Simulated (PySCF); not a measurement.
**PC under other conditions**

One physical setting of the base script is moved in each run, with the edits that it forces.

Program: PySCF 2.14.0. Level of theory: each script names its method and basis. These are calculated values, not measurements.

3 further runs of the same task are left out: 3 that didn't finish.

## Step 1: Where the work starts

PC: 2 atoms, charge 0, spin multiplicity 2.

Bond lengths: P1–C2 1.597 Å.

## Step 2: The base run

The input, input.py:

```python
from pyscf import gto, scf, cc

mol = gto.M(
    atom='P 0 0 0; C 0 0 1.597',
    basis='6-31g',
    charge=0,
    spin=1,
    symmetry=True,
    verbose=4,
)
mf = scf.UHF(mol)
mf = mf.newton()
mf.kernel()
mycc = cc.CCSD(mf, frozen=6)
mycc.kernel()
e = mycc.eaccsd(nroots=8)[0]
print('roots (eV) =', (e*27.211386).round(3))
mf.dip_moment()
print('orbital energies (hartree):', [e[max(0, n-3):n+3].round(4) for e, n in zip(mf.mo_energy, mol.nelec)])
```

Command:

```
> OMP_NUM_THREADS=1 python input.py
```

The log of this run is left out.

In short: E(SCF) = -378.424936 Eh, 4 macro-iterations, E(CCSD) − E(SCF) = -0.13160 Eh, ⟨S²⟩ = 1.792, μ = 0.27 D, attachment roots -1.349, 1.772, 1.772, 2.429, 2.429 eV.

⟨S²⟩ = 1.79 against 0.75 for a pure state: the determinant is spin-contaminated. The bond length is a typed value, not an optimised one. Positive EA roots mean that the added electron is unbound.

## Step 3: Bond 1.789 Å

Edit 1 changes bond length: 1.597 Å → 1.789 Å.

input.py: that of step 2 with these lines changed.

```diff
@@ -3,3 +3,3 @@
 mol = gto.M(
-    atom='P 0 0 0; C 0 0 1.597',
+    atom='P 0 0 0; C 0 0 1.789',
     basis='6-31g',
```

Command:

```
> OMP_NUM_THREADS=1 python input.py
```

Output:

```text
[lines on the frontier levels of each cycle are left out]
PySCF version 2.14.0

[INPUT] verbose = 4
[INPUT] num. atoms = 2
[INPUT] num. electrons = 21
[INPUT] charge = 0
[INPUT] spin (= nelec alpha-beta = 2S) = 1
[INPUT] symmetry True subgroup None
[INPUT] Mole.unit = angstrom
[INPUT] Symbol           X                Y                Z      unit          X                Y                Z       unit  Magmom
[INPUT]  1 P      0.000000000000   0.000000000000   0.000000000000 AA    0.000000000000   0.000000000000   0.000000000000 Bohr   0.0
[INPUT]  2 C      0.000000000000   0.000000000000   1.789000000000 AA    0.000000000000   0.000000000000   3.380720036847 Bohr   0.0

nuclear repulsion = 26.6215477824483
point group symmetry = Coov
symmetry origin: [0.         0.         0.96592001]
symmetry axis x: [1. 0. 0.]
symmetry axis y: [0. 1. 0.]
symmetry axis z: [0. 0. 1.]
num. orbitals of irrep A1 = 12
num. orbitals of irrep E1x = 5
num. orbitals of irrep E1y = 5
number of shells = 12
number of NR pGTOs = 68
number of NR cGTOs = 22
basis = 6-31g
ecp = {}
Freeze 0 electrons in irreps []
    21 free electrons in irreps A1 E1x E1y

******** <class 'pyscf.soscf.newton_ah.SecondOrderSymAdaptedUHF'> ********
method = SecondOrderSymAdaptedUHF
initial guess = minao
damping factor = 0
level_shift factor = 0
DIIS = <class 'pyscf.scf.diis.CDIIS'>
diis_start_cycle = 1
diis_space = 8
diis_damp = 0
SCF conv_tol = 1e-09
SCF conv_tol_grad = None
SCF max_cycles = 50
direct_scf = True
direct_scf_tol = 1e-13
number electrons alpha = 11  beta = 10
******** <class 'pyscf.scf.uhf_symm.SymAdaptedUHF'> Newton solver flags ********
SCF tol = 1e-09
conv_tol_grad = None
max. SCF cycles = 50
direct_scf = True
direct_scf_tol = 1e-13
max_cycle_inner = 12
max_stepsize = 0.05
ah_start_tol = 1e+09
ah_level_shift = 0
ah_conv_tol = 1e-12
ah_lindep = 1e-14
ah_start_cycle = 1
ah_max_cycle = 40
ah_grad_trust_region = 2.5
kf_interval = 4
kf_trust_region = 5
canonicalization = True
Set conv_tol_grad to 3.16228e-05

Initial guess E= -378.270538772884  |g|= 0.295677
macro= 0  E= -378.400763700733  delta_E= -0.130225  |g|= 0.176918  4 KF 21 JK
macro= 1  E= -378.42462121419  delta_E= -0.0238575  |g|= 0.018519  3 KF 9 JK
macro= 2  E= -378.424640328597  delta_E= -1.91144e-05  |g|= 2.6692e-05  3 KF 10 JK
macro= 3  E= -378.424640328597  delta_E= 1.7053e-13  |g|= 6.84759e-06  1 KF 2 JK
Canonicalize SCF orbitals
macro X = 4  E=-378.424640328597  |g|= 6.84759e-06  total 12 KF 47 JK
converged SCF energy = -378.424640328597  <S^2> = 2.1810645  2S+1 = 3.1183743

******** <class 'pyscf.cc.uccsd.UCCSD'> ********
CC2 = 0
CCSD nocc = (np.int64(5), np.int64(4)), nmo = (16, 16)
frozen orbitals 6
max_cycle = 50
direct = 0
conv_tol = 1e-07
conv_tol_normt = 1e-06
diis_space = 6
diis_start_cycle = 0
diis_start_energy_diff = 1e+09
Init t2, MP2 energy = -0.0705736034705343
Init E_corr(UCCSD) = -0.070573603507549
cycle = 1  E_corr(UCCSD) = -0.0811704460666218  dE = -0.0105968426  norm(t1,t2) = 0.0957855
cycle = 2  E_corr(UCCSD) = -0.0881123007068236  dE = -0.00694185464  norm(t1,t2) = 0.0629304
cycle = 3  E_corr(UCCSD) = -0.102996676624251  dE = -0.0148843759  norm(t1,t2) = 0.0540356
cycle = 4  E_corr(UCCSD) = -0.110365337967874  dE = -0.00736866134  norm(t1,t2) = 0.0305627
cycle = 5  E_corr(UCCSD) = -0.114981778703086  dE = -0.00461644074  norm(t1,t2) = 0.0186496
cycle = 6  E_corr(UCCSD) = -0.117334853200589  dE = -0.0023530745  norm(t1,t2) = 0.0110715
cycle = 7  E_corr(UCCSD) = -0.117706380932645  dE = -0.000371527732  norm(t1,t2) = 0.00687033
cycle = 8  E_corr(UCCSD) = -0.118814440658726  dE = -0.00110805973  norm(t1,t2) = 0.00359528
cycle = 9  E_corr(UCCSD) = -0.118667622962952  dE = 0.000146817696  norm(t1,t2) = 0.00153072
cycle = 10  E_corr(UCCSD) = -0.118703697352938  dE = -3.607439e-05  norm(t1,t2) = 0.00076265
cycle = 11  E_corr(UCCSD) = -0.118695471778647  dE = 8.22557429e-06  norm(t1,t2) = 0.000430199
cycle = 12  E_corr(UCCSD) = -0.118714307463305  dE = -1.88356847e-05  norm(t1,t2) = 0.000166352
cycle = 13  E_corr(UCCSD) = -0.11870733001097  dE = 6.97745233e-06  norm(t1,t2) = 8.45252e-05
cycle = 14  E_corr(UCCSD) = -0.118703522945058  dE = 3.80706591e-06  norm(t1,t2) = 2.5167e-05
cycle = 15  E_corr(UCCSD) = -0.118703546725999  dE = -2.37809414e-08  norm(t1,t2) = 1.1345e-05
cycle = 16  E_corr(UCCSD) = -0.118704827369115  dE = -1.28064312e-06  norm(t1,t2) = 7.17784e-06
cycle = 17  E_corr(UCCSD) = -0.118705994888802  dE = -1.16751969e-06  norm(t1,t2) = 4.7729e-06
cycle = 18  E_corr(UCCSD) = -0.118706438174197  dE = -4.43285395e-07  norm(t1,t2) = 2.91019e-06
cycle = 19  E_corr(UCCSD) = -0.118706504495648  dE = -6.6321451e-08  norm(t1,t2) = 1.8237e-06
cycle = 20  E_corr(UCCSD) = -0.118706519571848  dE = -1.50761996e-08  norm(t1,t2) = 1.06515e-06
cycle = 21  E_corr(UCCSD) = -0.118706569098517  dE = -4.95266699e-08  norm(t1,t2) = 5.35026e-07
UCCSD converged
E(UCCSD) = -378.5433468976954  E_corr = -0.1187065690985175

******** <class 'pyscf.cc.eom_uccsd.EOMEA'> ********
max_space = 20
max_cycle = 50
conv_tol = 1e-07
partition = None
EOM-CCSD root 0 E = -0.05365932922114592  qpwt = 0.850502  conv = True
EOM-CCSD root 1 E = 0.03994283636228384  qpwt = 0.960774  conv = True
EOM-CCSD root 2 E = 0.03994283636228426  qpwt = 0.960774  conv = True
EOM-CCSD root 3 E = 0.07107678960521691  qpwt = 0.667857  conv = True
EOM-CCSD root 4 E = 0.0710768257040908  qpwt = 0.667856  conv = True
EOM-CCSD root 5 E = 0.1301712397378917  qpwt = 0.0228578  conv = True
EOM-CCSD root 6 E = 0.1396486459065639  qpwt = 0.159206  conv = True
EOM-CCSD root 7 E = 0.1416090994114646  qpwt = 5.44323e-26  conv = True
roots (eV) = [-1.46   1.087  1.087  1.934  1.934  3.542  3.8    3.853]
Dipole moment(X, Y, Z, Debye):  0.00000,  0.00000, -0.13211
orbital energies (hartree): [array([-0.4498, -0.4498, -0.4421,  0.0574,  0.0574,  0.2089]), array([-0.5343, -0.3975, -0.3975,  0.041 ,  0.1766,  0.1766])]
```

Run time: 1.5 s. Hardware: 1 thread of Arm Neoverse V2, shared host.

This run: E(SCF) = -378.424640 Eh (+0.0081 eV from the base), 4 macro-iterations, E(CCSD) − E(SCF) = -0.11871 Eh, ⟨S²⟩ = 2.181, μ = 0.13 D, attachment roots -1.460, 1.087, 1.087, 1.934, 1.934 eV.

⟨S²⟩ = 2.18 against 0.75 for a pure state: the determinant is spin-contaminated.

## Step 4: Bond 1.485 Å

Edit 2 changes bond length: 1.597 Å → 1.485 Å.

input.py: that of step 2 with these lines changed.

```diff
@@ -3,3 +3,3 @@
 mol = gto.M(
-    atom='P 0 0 0; C 0 0 1.597',
+    atom='P 0 0 0; C 0 0 1.485',
     basis='6-31g',
```

Command:

```
> OMP_NUM_THREADS=1 python input.py
```

Output:

```text
[... 11 set-up lines left out, the same as in an earlier log ...]
[INPUT]  2 C      0.000000000000   0.000000000000   1.485000000000 AA    0.000000000000   0.000000000000   2.806243294979 Bohr   0.0
[... 1 set-up line left out, the same as in an earlier log ...]
nuclear repulsion = 32.0713461163636
[... 1 set-up line left out, the same as in an earlier log ...]
symmetry origin: [0.        0.        0.8017838]
[... 48 set-up lines left out, the same as in an earlier log ...]
[... 1 set-up line left out, the same as in an earlier log ...]
[... 1 set-up line left out, the same as in an earlier log ...]
[... 1 set-up line left out, the same as in an earlier log ...]
[... 1 set-up line left out, the same as in an earlier log ...]
Initial guess E= -378.33319709577  |g|= 0.169897
macro= 0  E= -378.381118277235  delta_E= -0.0479212  |g|= 0.095187  3 KF 19 JK
macro= 1  E= -378.388386920548  delta_E= -0.00726864  |g|= 0.0192506  4 KF 23 JK
macro= 2  E= -378.393212661354  delta_E= -0.00482574  |g|= 0.0252156  3 KF 13 JK
macro= 3  E= -378.399068536624  delta_E= -0.00585588  |g|= 0.024724  2 KF 7 JK
macro= 4  E= -378.40117801781  delta_E= -0.00210948  |g|= 0.0210734  2 KF 5 JK
macro= 5  E= -378.401213233358  delta_E= -3.52155e-05  |g|= 0.000218427  2 KF 8 JK
macro= 6  E= -378.401213233453  delta_E= -9.40759e-11  |g|= 1.26267e-05  1 KF 3 JK
Canonicalize SCF orbitals
macro X = 7  E=-378.401213233453  |g|= 1.26267e-05  total 18 KF 86 JK
converged SCF energy = -378.401213233453  <S^2> = 1.4881891  2S+1 = 2.636808

******** <class 'pyscf.cc.uccsd.UCCSD'> ********
CC2 = 0
CCSD nocc = (np.int64(5), np.int64(4)), nmo = (16, 16)
frozen orbitals 6
max_cycle = 50
direct = 0
conv_tol = 1e-07
conv_tol_normt = 1e-06
diis_space = 6
diis_start_cycle = 0
diis_start_energy_diff = 1e+09
Init t2, MP2 energy = -0.0927525125741054
Init E_corr(UCCSD) = -0.0927525125794939
cycle = 1  E_corr(UCCSD) = -0.10149947206489  dE = -0.00874695949  norm(t1,t2) = 0.106889
cycle = 2  E_corr(UCCSD) = -0.110140164903387  dE = -0.00864069284  norm(t1,t2) = 0.0704648
cycle = 3  E_corr(UCCSD) = -0.130406331431791  dE = -0.0202661665  norm(t1,t2) = 0.0574814
cycle = 4  E_corr(UCCSD) = -0.134476583291267  dE = -0.00407025186  norm(t1,t2) = 0.0186575
cycle = 5  E_corr(UCCSD) = -0.134735861471837  dE = -0.000259278181  norm(t1,t2) = 0.00954766
cycle = 6  E_corr(UCCSD) = -0.135946807216299  dE = -0.00121094574  norm(t1,t2) = 0.00535515
cycle = 7  E_corr(UCCSD) = -0.13564094794222  dE = 0.000305859274  norm(t1,t2) = 0.0025259
cycle = 8  E_corr(UCCSD) = -0.135865918252893  dE = -0.000224970311  norm(t1,t2) = 0.00126494
cycle = 9  E_corr(UCCSD) = -0.135927953402589  dE = -6.20351497e-05  norm(t1,t2) = 0.000569791
cycle = 10  E_corr(UCCSD) = -0.13594274740716  dE = -1.47940046e-05  norm(t1,t2) = 0.000281074
cycle = 11  E_corr(UCCSD) = -0.135922245728534  dE = 2.05016786e-05  norm(t1,t2) = 0.000175146
cycle = 12  E_corr(UCCSD) = -0.135912708582076  dE = 9.53714646e-06  norm(t1,t2) = 3.49746e-05
cycle = 13  E_corr(UCCSD) = -0.135910737570967  dE = 1.97101111e-06  norm(t1,t2) = 1.38494e-05
cycle = 14  E_corr(UCCSD) = -0.135911352641818  dE = -6.1507085e-07  norm(t1,t2) = 6.35082e-06
cycle = 15  E_corr(UCCSD) = -0.135911593437833  dE = -2.40796015e-07  norm(t1,t2) = 1.31083e-06
cycle = 16  E_corr(UCCSD) = -0.135911636983134  dE = -4.35453012e-08  norm(t1,t2) = 5.04099e-07
UCCSD converged
E(UCCSD) = -378.5371248704357  E_corr = -0.1359116369831339

******** <class 'pyscf.cc.eom_uccsd.EOMEA'> ********
max_space = 20
max_cycle = 50
conv_tol = 1e-07
partition = None
EOM-CCSD root 0 E = -0.04385087830893598  qpwt = 0.880814  conv = True
EOM-CCSD root 1 E = 0.08168429813973499  qpwt = 0.967092  conv = True
EOM-CCSD root 2 E = 0.08168429813973646  qpwt = 0.967092  conv = True
EOM-CCSD root 3 E = 0.1026021258743807  qpwt = 0.805564  conv = True
EOM-CCSD root 4 E = 0.1026021258743824  qpwt = 0.805564  conv = True
EOM-CCSD root 5 E = 0.1797873497585188  qpwt = 0.140744  conv = True
EOM-CCSD root 6 E = 0.1797873497585193  qpwt = 0.140744  conv = True
EOM-CCSD root 7 E = 0.2094610441596094  qpwt = 0.0695621  conv = True
roots (eV) = [-1.193  2.223  2.223  2.792  2.792  4.892  4.892  5.7  ]
Dipole moment(X, Y, Z, Debye):  0.00000,  0.00000,  0.31226
orbital energies (hartree): [array([-0.4761, -0.4761, -0.4522,  0.0844,  0.0844,  0.2301]), array([-0.5281, -0.404 , -0.404 ,  0.0589,  0.1617,  0.1617])]
```

Wall time 1.5 s (1 thread of Arm Neoverse V2, shared host).

This run: E(SCF) = -378.401213 Eh (+0.6455 eV from the base), 7 macro-iterations, E(CCSD) − E(SCF) = -0.13591 Eh, ⟨S²⟩ = 1.488, μ = 0.31 D, attachment roots -1.193, 2.223, 2.223, 2.792, 2.792 eV.

⟨S²⟩ = 1.49 against 0.75 for a pure state: the determinant is spin-contaminated.

## Step 5: Electric field 0.2 a.u.

Edit 3 changes electric field: none → 0.2 a.u.; point-group symmetry: on → off.

input.py: that of step 2 with these lines changed.

```diff
@@ -7,3 +7,2 @@
     spin=1,
-    symmetry=True,
     verbose=4,
@@ -11,2 +10,7 @@
 mf = scf.UHF(mol)
+field = 0.2  # electric field along z, atomic units
+h = mf.get_hcore() + field*mol.intor('int1e_r')[2]
+mf.get_hcore = lambda *args: h
+e_nuc = mol.energy_nuc() - field*mol.atom_charges() @ mol.atom_coords()[:, 2]
+mf.energy_nuc = lambda *args: e_nuc
 mf = mf.newton()
```

Command:

```
> OMP_NUM_THREADS=1 python input.py
```

Output:

```text
[... 7 set-up lines left out, the same as in an earlier log ...]
[INPUT] symmetry False subgroup None
[... 3 set-up lines left out, the same as in an earlier log ...]
[INPUT]  2 C      0.000000000000   0.000000000000   1.597000000000 AA    0.000000000000   0.000000000000   3.017892620930 Bohr   0.0
[... 1 set-up line left out, the same as in an earlier log ...]
nuclear repulsion = 29.8221346166562
[... 6 set-up lines left out, the same as in an earlier log ...]
******** <class 'pyscf.soscf.newton_ah.SecondOrderUHF'> ********
method = SecondOrderUHF
[... 13 set-up lines left out, the same as in an earlier log ...]
******** <class 'pyscf.scf.uhf.UHF'> Newton solver flags ********
[... 18 set-up lines left out, the same as in an earlier log ...]
[... the frontier-level lines of each cycle are left out ...]
[... 1 set-up line left out, the same as in an earlier log ...]
[... 1 set-up line left out, the same as in an earlier log ...]
Initial guess E= -378.47588928171  |g|= 0.709427
macro= 0  E= -379.115938715384  delta_E= -0.640049  |g|= 0.232125  3 KF 17 JK
macro= 1  E= -379.14773414706  delta_E= -0.0317954  |g|= 0.0417581  3 KF 12 JK
macro= 2  E= -379.152670565156  delta_E= -0.00493642  |g|= 0.036778  2 KF 7 JK
macro= 3  E= -379.153655476753  delta_E= -0.000984912  |g|= 0.000178251  3 KF 13 JK
macro= 4  E= -379.153655478399  delta_E= -1.64601e-09  |g|= 2.20411e-05  1 KF 5 JK
macro= 5  E= -379.1536554784  delta_E= -1.13687e-13  |g|= 6.06401e-06  1 KF 2 JK
Canonicalize SCF orbitals
macro X = 6  E=-379.1536554784  |g|= 6.06401e-06  total 14 KF 63 JK
converged SCF energy = -379.1536554784  <S^2> = 0.7820434  2S+1 = 2.0317907

******** <class 'pyscf.cc.uccsd.UCCSD'> ********
CC2 = 0
CCSD nocc = (np.int64(5), np.int64(4)), nmo = (16, 16)
frozen orbitals 6
max_cycle = 50
direct = 0
conv_tol = 1e-07
conv_tol_normt = 1e-06
diis_space = 6
diis_start_cycle = 0
diis_start_energy_diff = 1e+09
Init t2, MP2 energy = -0.0898349563663308
Init E_corr(UCCSD) = -0.0898349563900929
cycle = 1  E_corr(UCCSD) = -0.0979983670996168  dE = -0.00816341071  norm(t1,t2) = 0.114801
cycle = 2  E_corr(UCCSD) = -0.107354265928281  dE = -0.00935589883  norm(t1,t2) = 0.0492551
cycle = 3  E_corr(UCCSD) = -0.108733602825636  dE = -0.0013793369  norm(t1,t2) = 0.0384483
cycle = 4  E_corr(UCCSD) = -0.11491183475352  dE = -0.00617823193  norm(t1,t2) = 0.0264029
cycle = 5  E_corr(UCCSD) = -0.115031936117602  dE = -0.000120101364  norm(t1,t2) = 0.0113687
cycle = 6  E_corr(UCCSD) = -0.11571485240686  dE = -0.000682916289  norm(t1,t2) = 0.00384529
cycle = 7  E_corr(UCCSD) = -0.115673896531961  dE = 4.09558749e-05  norm(t1,t2) = 0.00164899
cycle = 8  E_corr(UCCSD) = -0.115666300047136  dE = 7.59648482e-06  norm(t1,t2) = 0.000767332
cycle = 9  E_corr(UCCSD) = -0.115677490744615  dE = -1.11906975e-05  norm(t1,t2) = 0.000389549
cycle = 10  E_corr(UCCSD) = -0.115683380151324  dE = -5.88940671e-06  norm(t1,t2) = 0.00015481
cycle = 11  E_corr(UCCSD) = -0.115680987570141  dE = 2.39258118e-06  norm(t1,t2) = 6.64873e-05
cycle = 12  E_corr(UCCSD) = -0.115678789036758  dE = 2.19853338e-06  norm(t1,t2) = 2.42025e-05
cycle = 13  E_corr(UCCSD) = -0.115679165903066  dE = -3.76866307e-07  norm(t1,t2) = 1.06554e-05
cycle = 14  E_corr(UCCSD) = -0.115679157791665  dE = 8.11140061e-09  norm(t1,t2) = 7.516e-06
cycle = 15  E_corr(UCCSD) = -0.115679655290789  dE = -4.97499124e-07  norm(t1,t2) = 4.77944e-06
cycle = 16  E_corr(UCCSD) = -0.115679762186642  dE = -1.06895853e-07  norm(t1,t2) = 2.19166e-06
cycle = 17  E_corr(UCCSD) = -0.115679740988482  dE = 2.11981601e-08  norm(t1,t2) = 1.12329e-06
cycle = 18  E_corr(UCCSD) = -0.115679691328593  dE = 4.96598886e-08  norm(t1,t2) = 7.23124e-07
UCCSD converged
E(UCCSD) = -379.2693351697281  E_corr = -0.1156796913285933

******** <class 'pyscf.cc.eom_uccsd.EOMEA'> ********
max_space = 20
max_cycle = 50
conv_tol = 1e-07
partition = None
EOM-CCSD root 0 E = 0.03490500454099257  qpwt = 0.86531  conv = True
EOM-CCSD root 1 E = 0.1017402321109642  qpwt = 0.957572  conv = True
EOM-CCSD root 2 E = 0.1335376567039986  qpwt = 0.496781  conv = True
EOM-CCSD root 3 E = 0.1336146892877988  qpwt = 0.883952  conv = True
EOM-CCSD root 4 E = 0.133614941140047  qpwt = 0.883958  conv = True
EOM-CCSD root 5 E = 0.1658349383031208  qpwt = 0.626823  conv = True
EOM-CCSD root 6 E = 0.1658349623639119  qpwt = 0.626822  conv = True
EOM-CCSD root 7 E = 0.2480519158250567  qpwt = 0.00812258  conv = True
roots (eV) = [0.95  2.768 3.634 3.636 3.636 4.513 4.513 6.75 ]
Dipole moment(X, Y, Z, Debye): -0.00000, -0.00000, 18.82727
orbital energies (hartree): [array([-0.3824, -0.3051, -0.3051,  0.1103,  0.19  ,  0.19  ]), array([-0.5867, -0.2981, -0.2981,  0.0722,  0.28  ,  0.28  ])]
```

It took 1.5 s on 1 thread of Arm Neoverse V2, shared host.

The electric field (0.2 a.u.) was meant as a poor choice, so the numbers below may not describe PC as the base run means it. Result: E(SCF) = -379.153655 Eh, 6 macro-iterations, E(CCSD) − E(SCF) = -0.11568 Eh, ⟨S²⟩ = 0.782, μ = 18.83 D, attachment roots 0.950, 2.768, 3.634, 3.636, 3.636 eV.


(Continued in part 2 of 2.)
